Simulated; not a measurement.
Input (PBE0/def2-TZVP):

Input:
```yaml
crystal:
  periodic: [false, false, false]
  atoms:
    - {symbol: C, position_ang: [0.00000000, 0.00000000, 0.00000000]}
    - {symbol: H, position_ang: [-0.91735784, -0.13145752, -0.63016769]}
    - {symbol: H, position_ang: [0.19015165, 1.06908770, -0.27718520]}
    - {symbol: H, position_ang: [-0.34859334, -0.62708691, 0.86091956]}
    - {symbol: H, position_ang: [1.07579953, -0.31054327, 0.04643333]}
basis:
  gaussian:
    orbitals: def2-TZVP
hamiltonian:
  xc: {name: PBE0}
total_charge: 1
magnetization: {spin_polarized: true, initial_magnetization: 1}
```

End of the output:

```
integrals: 0.01 GiB planned
356 factors; their error is unknown
mean field: 0.11 GiB planned
mean field evaluation 1: about -1083.0995 eV, gradient 3.6e1 eV
mean field evaluation 2: about -1084.6334 eV, gradient 2.9e1 eV
mean field evaluation 4: about -1088.7944 eV, gradient 7.8e-2 eV
mean field evaluation 8: about -1088.7858 eV, gradient 2.0e-3 eV
mean field -1088.78579113 eV, -40.0121398185 hartree, gradient 1.5e-5 eV, S^2 0.752521; 0 other end points of the search recorded, 0 dependent functions left out
reference -1088.78581015 eV, -40.0121405176 hartree; 5, 4 occupied and 50, 51 virtual orbitals, 356 factors
Total energy: -1088.78581015 eV, -40.0121405176 hartree
```
